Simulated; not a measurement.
**PBE0/6-31G(d) (spherical functions) run of C5H12O (2-pentanol)**

What is the energy change on altering one bond length of C5H12O (2-pentanol) at PBE0/6-31G* (spherical functions)? 

The results are computed with an electronic-structure code.

37 further runs of the same task are left out: 37 set aside as unsound or not needed. Runs told in other sessions of the task aren't counted.

### 1 Starting point

The species is C5H12O (18 atoms), meant as a singlet with charge 0. SMILES: `CCCC(C)O`. The coordinates come from a PBE0-D4/def2-TZVP relaxation. This is one conformer, not always the lowest.

Some bond lengths: C1–C2 1.519 Å, C2–C3 1.520 Å, C3–C4 1.522 Å, C4–C5 1.511 Å, C4–O6 1.419 Å, C1–H7 1.092 Å, C1–H8 1.094 Å, C1–H9 1.094 Å, C2–H10 1.097 Å, C2–H11 1.094 Å, C3–H12 1.096 Å, C3–H13 1.099 Å, C4–H14 1.102 Å, C5–H15 1.091 Å, C5–H16 1.093 Å, C5–H17 1.091 Å. Some angles: C1–C2–C3 112.6°, C2–C3–C4 114.7°, C3–C4–C5 113.4°, C3–C4–O6 110.8°, C5–C4–O6 106.3°, C1–C2–H10 109.6°, C1–C2–H11 109.3°, C3–C2–H10 109.3°, C3–C2–H11 109.7°, C2–C1–H7 111.6°.

### 2 The energy at PBE0/6-31G(d) (spherical functions)

in.yaml reads:

```yaml
crystal:
  periodic: [false, false, false]
  atoms:
    - {symbol: C, position_ang: [-1.011260, 2.323560, 0.036870]}
    - {symbol: C, position_ang: [-0.663540, 0.913840, 0.483510]}
    - {symbol: C, position_ang: [0.408210, 0.274130, -0.384150]}
    - {symbol: C, position_ang: [0.886710, -1.087800, 0.096660]}
    - {symbol: C, position_ang: [-0.189550, -2.148180, 0.063310]}
    - {symbol: O, position_ang: [1.943270, -1.567700, -0.720790]}
    - {symbol: H, position_ang: [-1.787470, 2.764130, 0.666550]}
    - {symbol: H, position_ang: [-0.136280, 2.978190, 0.080190]}
    - {symbol: H, position_ang: [-1.375750, 2.330480, -0.994100]}
    - {symbol: H, position_ang: [-0.323400, 0.931770, 1.525780]}
    - {symbol: H, position_ang: [-1.566830, 0.296130, 0.468850]}
    - {symbol: H, position_ang: [0.050000, 0.171700, -1.415380]}
    - {symbol: H, position_ang: [1.275450, 0.948070, -0.423340]}
    - {symbol: H, position_ang: [1.244420, -0.982250, 1.134110]}
    - {symbol: H, position_ang: [0.228800, -3.112940, 0.354670]}
    - {symbol: H, position_ang: [-0.595470, -2.242090, -0.947390]}
    - {symbol: H, position_ang: [-1.004250, -1.906330, 0.747590]}
    - {symbol: H, position_ang: [2.616940, -0.884720, -0.772930]}
basis:
  gaussian:
    orbitals: 6-31G_st_-spherical.json
hamiltonian:
  xc: {name: PBE0}
accuracy: high
output:
  orbitals: {seedname: orbitals}
```

The basis set 6-31G* is read from a file made from the Basis Set Exchange's data (not shown).

The run is started by

```console
$ dft run in.yaml --threads 1 --pin off --max-ram 3480MiB --events-out events.jsonl --progress --plain --runs-dir runs
```

The log of the run:

```text
Warning: RAYON_NUM_THREADS=1 ignored (pool sized by the plan → 1); use --threads N
Functional definition: PBE0
  name "PBE0"
  parameter a = 0.25
  parameter kappa = 0.804
  parameter beta = 0.06672455060314922
  exchange = (1 - a)*pbe_x(kappa = kappa, mu = beta*pi^2/3) + a*exact_x
  correlation = pbe_c(beta = beta)
2812 factors; integrals over basis functions are off by at most 1.0e-8 eV
mean field evaluation 1: about -7410.0860 eV, gradient 6.2e1 eV
mean field evaluation 2: about -7408.2389 eV, gradient 6.8e1 eV
mean field evaluation 4: about -7418.6031 eV, gradient 2.4e0 eV
mean field evaluation 8: about -7419.0769 eV, gradient 2.5e-1 eV
mean field evaluation 16: about -7419.0771 eV, gradient 4.1e-5 eV
mean field -7419.07705315 eV, -272.6460528724 hartree, gradient 6.3e-8 eV, S^2 0.000000; 0 other end points of the search recorded, 0 dependent functions left out
reference -7419.07705529 eV, -272.6460529507 hartree; 25, 25 occupied and 83, 83 virtual orbitals, 2812 factors
Total energy: -7419.07705529 eV, -272.6460529507 hartree
```

Run time: 18 s. Hardware: 1 thread of Intel Xeon Platinum 8259CL at 2.50GHz (Skylake/Cascade Lake), shared host; peak memory 0.48 GiB.

### 3 The distorted shape at the same level

run.yaml reads:

```yaml
crystal:
  periodic: [false, false, false]
  atoms:
    - {symbol: C, position_ang: [-0.778382, 2.191381, -0.152046]}
    - {symbol: C, position_ang: [-0.430662, 0.781661, 0.294594]}
    - {symbol: C, position_ang: [0.641088, 0.141951, -0.573066]}
    - {symbol: C, position_ang: [1.119588, -1.219979, -0.092256]}
    - {symbol: C, position_ang: [0.043328, -2.280359, -0.125606]}
    - {symbol: O, position_ang: [2.176148, -1.699879, -0.909706]}
    - {symbol: H, position_ang: [-1.787470, 2.764130, 0.666550]}
    - {symbol: H, position_ang: [0.096598, 2.846011, -0.108726]}
    - {symbol: H, position_ang: [-1.142872, 2.198301, -1.183016]}
    - {symbol: H, position_ang: [-0.090522, 0.799591, 1.336864]}
    - {symbol: H, position_ang: [-1.333952, 0.163951, 0.279934]}
    - {symbol: H, position_ang: [0.282878, 0.039521, -1.604296]}
    - {symbol: H, position_ang: [1.508328, 0.815891, -0.612256]}
    - {symbol: H, position_ang: [1.477298, -1.114429, 0.945194]}
    - {symbol: H, position_ang: [0.461678, -3.245119, 0.165754]}
    - {symbol: H, position_ang: [-0.362592, -2.374269, -1.136306]}
    - {symbol: H, position_ang: [-0.771372, -2.038509, 0.558674]}
    - {symbol: H, position_ang: [2.849818, -1.016899, -0.961846]}
basis:
  gaussian: {orbitals: 6-31G_st_-spherical.json}
total_charge: 0
hamiltonian: {xc: {name: PBE0}}
accuracy: high
output: {orbitals: {seedname: orbitals}}
```

The basis set 6-31G* is read from a file made from the Basis Set Exchange's data (not shown).

The run is started by

```console
$ dft run run.yaml --threads 1 --pin off --max-ram 3480MiB --events-out events.jsonl --progress --plain --runs-dir runs
```

The log of the run, cut to the lines that bear on the results:

```text
Warning: RAYON_NUM_THREADS=1 ignored (pool sized by the plan → 1); use --threads N
[... 7 set-up lines as earlier in the session ...]
2813 factors; integrals over basis functions are off by at most 9.1e-9 eV
mean field evaluation 1: about -7409.0613 eV, gradient 6.1e1 eV
mean field evaluation 2: about -7406.1535 eV, gradient 7.1e1 eV
mean field evaluation 4: about -7417.6101 eV, gradient 2.4e0 eV
mean field evaluation 8: about -7418.0713 eV, gradient 2.9e-1 eV
mean field evaluation 16: about -7418.0715 eV, gradient 6.5e-5 eV
mean field -7418.07152119 eV, -272.6091002541 hartree, gradient 4.9e-8 eV, S^2 0.000000; 0 other end points of the search recorded, 0 dependent functions left out
reference -7418.07152340 eV, -272.6091003357 hartree; 25, 25 occupied and 83, 83 virtual orbitals, 2813 factors
Total energy: -7418.07152340 eV, -272.6091003357 hartree
```

It took 23 s on 1 thread of Intel Xeon Platinum 8259CL at 2.50GHz (Skylake/Cascade Lake), shared host; peak memory 0.48 GiB.

### 4 Results

Level: PBE0/6-31G* (spherical functions).

| quantity | value |
| --- | --- |
| first shape: total energy | -272.64605 Eh |
| first shape: HOMO energy | -7.30 eV |
| first shape: LUMO energy | 2.53 eV |
| first shape: HOMO–LUMO gap | 9.83 eV |
| distorted shape: total energy | -272.60910 Eh |
| distorted shape: HOMO energy | -7.35 eV |
| distorted shape: LUMO energy | 1.82 eV |
| distorted shape: HOMO–LUMO gap | 9.17 eV |
| energy change with the C1–H7 bond stretched from 1.092 to 1.420 Å | 1.006 eV |

With the C1–H7 bond stretched from 1.092 to 1.420 Å the energy rises by 1.01 eV (97 kJ/mol). The first shape isn't relaxed at this level, so the change isn't measured from a minimum.
